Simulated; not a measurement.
# One shape, several levels: SiH3O− (SMILES [O-][SiH3])

Wanted: a comparison of 6 runs (B3LYP/STO-3G, PBE0/STO-3G, SVWN5/STO-3G, UPBE/STO-3G, UPBE0/STO-3G, BCCD(T)/STO-3G) of SiH3O−. 

Program for the calculation: unnamed code.

5 further runs of the same task are left out: 5 that didn't finish.

## Step 1: The structure to begin with

SiH3O− has 5 atoms, charge -1, and is taken as a singlet. SMILES: `[O-][SiH3]`. The H4–Si2 distance was set to 3.790 Å, away from the relaxed value. At this shape a bond of the SMILES string is far longer than usual.

Bond lengths: O1–Si2 1.535 Å, Si2–H3 1.516 Å, Si2–H5 1.516 Å. Angles: O1–Si2–H3 116.1°, O1–Si2–H5 116.1°, H3–Si2–H5 102.1°.

## Step 2: A single-point energy at B3LYP/STO-3G (run 1)

File job.yaml:

```yaml
crystal:
  periodic: [false, false, false]
  atoms:
    - {symbol: O, position_ang: [-2.614956, 2.056691, -0.082324]}
    - {symbol: Si, position_ang: [-1.253486, 1.800901, -0.742624]}
    - {symbol: H, position_ang: [-1.275226, 1.537881, -2.235024]}
    - {symbol: H, position_ang: [0.697830, -1.174610, 0.561420]}
    - {symbol: H, position_ang: [-0.237306, 2.920341, -0.631144]}
basis:
  gaussian: {orbitals: STO-3G}
total_charge: -1
magnetization: {spin_polarized: false, initial_magnetization: 0}
hamiltonian: {xc: {name: B3LYP}}
accuracy: high
```

Started as:

```bash
dft run job.yaml --threads 1 --pin off --max-ram 2610MiB --events-out events.jsonl --progress --plain --runs-dir runs
```

The program printed:

```text
Warning: RAYON_NUM_THREADS=1 ignored (pool sized by the plan → 1); use --threads N
Functional definition: B3LYP
  name "B3LYP"
  parameter a0 = 0.2
  parameter ax = 0.72
  parameter ac = 0.81
  exchange = (1 - a0 - ax)*slater_x + ax*b88_x + a0*exact_x
  correlation = (1 - ac)*vwn_rpa_c + ac*lyp_c
283 factors; integrals over basis functions are off by at most 2.9e-8 eV
mean field evaluation 1: about -9839.2129 eV, gradient 1.9e1 eV
mean field evaluation 2: about -9817.2268 eV, gradient 3.3e1 eV
mean field evaluation 4: about -9840.2405 eV, gradient 1.5e1 eV
mean field evaluation 8: about -9841.0487 eV, gradient 1.1e1 eV
mean field evaluation 16: about -9843.2361 eV, gradient 2.2e-7 eV
mean field -9843.23607239 eV, -361.7322536751 hartree, gradient 2.1e-8 eV, S^2 0.000000; 0 other end points of the search recorded, 0 dependent functions left out
reference -9843.23610182 eV, -361.7322547569 hartree; 13, 13 occupied and 4, 4 virtual orbitals, 283 factors
Total energy: -9843.23610182 eV, -361.7322547569 hartree
```

Wall time 1.1 s (1 thread of Arm Neoverse V1, shared host); peak memory 0.092 GiB.

## Step 3: A single-point energy at PBE0/STO-3G (run 2)

File in.yaml:

```yaml
crystal:
  periodic: [false, false, false]
  atoms:
    - symbol: O
      position_ang: [-2.614956, 2.056691, -0.082324]
    - symbol: Si
      position_ang: [-1.253486, 1.800901, -0.742624]
    - symbol: H
      position_ang: [-1.275226, 1.537881, -2.235024]
    - symbol: H
      position_ang: [0.697830, -1.174610, 0.561420]
    - symbol: H
      position_ang: [-0.237306, 2.920341, -0.631144]
basis:
  gaussian: {orbitals: STO-3G}
hamiltonian: {xc: pbe0}
accuracy: high
total_charge: -1
```

Started as:

```bash
dft run in.yaml --threads 1 --pin off --max-ram 2610MiB --events-out events.jsonl --progress --plain --runs-dir runs
```

The program printed:

```text
Warning: RAYON_NUM_THREADS=1 ignored (pool sized by the plan → 1); use --threads N
Functional definition: PBE0
  name "PBE0"
  parameter a = 0.25
  parameter kappa = 0.804
  parameter beta = 0.06672455060314922
  exchange = (1 - a)*pbe_x(kappa = kappa, mu = beta*pi^2/3) + a*exact_x
  correlation = pbe_c(beta = beta)
283 factors; integrals over basis functions are off by at most 2.9e-8 eV
mean field evaluation 1: about -9833.7504 eV, gradient 1.7e1 eV
mean field evaluation 2: about -9812.6513 eV, gradient 3.1e1 eV
mean field evaluation 4: about -9834.6427 eV, gradient 1.5e1 eV
mean field evaluation 8: about -9834.6213 eV, gradient 1.5e1 eV
mean field evaluation 16: about -9837.4802 eV, gradient 2.4e-7 eV
mean field -9837.48020784 eV, -361.5207295547 hartree, gradient 2.2e-8 eV, S^2 0.000000; 0 other end points of the search recorded, 0 dependent functions left out
reference -9837.48020929 eV, -361.5207296078 hartree; 13, 13 occupied and 4, 4 virtual orbitals, 283 factors
Total energy: -9837.48020929 eV, -361.5207296078 hartree
```

Run time: 1.1 s. Hardware: 1 thread of Arm Neoverse V1, shared host; peak memory 0.091 GiB.

Runs 3 to 5 aren't shown in full; the table further down has their settings and results.

## Step 4: The energy at BCCD(T)/STO-3G (run 6)

File job.yaml:

```yaml
crystal:
  periodic: [false, false, false]
  atoms:
    - symbol: O
      position_ang: [-2.614956, 2.056691, -0.082324]
    - symbol: Si
      position_ang: [-1.253486, 1.800901, -0.742624]
    - symbol: H
      position_ang: [-1.275226, 1.537881, -2.235024]
    - symbol: H
      position_ang: [0.697830, -1.174610, 0.561420]
    - symbol: H
      position_ang: [-0.237306, 2.920341, -0.631144]
basis:
  gaussian:
    orbitals: STO-3G
total_charge: -1
correlation:
  method: bccd_t
  frozen_orbitals: {H: 0, O: 1, Si: 5}
accuracy: high
scf:
  omitted_lower_state_checks: [cluster_reference, increment]
```

Started as:

```bash
dft run job.yaml --threads 1 --pin off --max-ram 2610MiB --events-out events.jsonl --progress --plain --runs-dir runs
```

The program printed:

```text
Warning: RAYON_NUM_THREADS=1 ignored (pool sized by the plan → 1); use --threads N
[... 11 lines left out ...]
6 core orbitals not correlated: weight in the atoms' cores, before any rotation towards them, 1.000 or more for the frozen orbitals, at most 0.000 for the correlated occupied ones
[... 44 lines left out ...]
WARN: these amplitudes may be one of several solutions (largest doubles amplitude 0.59, level shift 6.10 eV)
Total energy: -9820.11806020 eV, -360.8826823973 hartree
Checks for a lower state left out: cluster_reference, increment
```

Run time: 0.18 s. Hardware: 1 thread of Arm Neoverse V1, shared host.

## Step 5: All runs side by side

```
run           level  frozen core orbitals  energy (Eh)  wall time
  1    B3LYP/STO-3G                     –  -361.732255      1.1 s
  2     PBE0/STO-3G                     –  -361.520730      1.1 s
  3    SVWN5/STO-3G                     –  -359.960752      0.7 s
  4     UPBE/STO-3G                     –  -361.515048      4.5 s
  5    UPBE0/STO-3G                     –  -361.548586      4.5 s
  6  BCCD(T)/STO-3G                     6  -360.882682     0.18 s
```

## Step 6: Outcome

| quantity | value |
| --- | --- |
| run 6: total energy | -360.88268 Eh |
| run 6: correlation energy (6 core orbitals frozen) | -201.2 mEh |
| run 6: (T) correction | -23.71 mEh |

**Reading.** Totals of different functionals can't be ranked against each other. In run 6 the log says that unrestricted orbitals would lower the reference, so the values rest on an unstable closed-shell determinant (other closed-shell runs at this shape may share the fault). In runs 1, 2, 3, 4, 5, 6 the basis is minimal, so the values are rough. Spin contamination of the reference: run 5 ⟨S²⟩ = 0.68, run 4 ⟨S²⟩ = 0.57. Where it is this large, the reference is a mixture of spin states, and values that rest on it are in doubt. All runs together took 12 s, the longest 4.5 s.
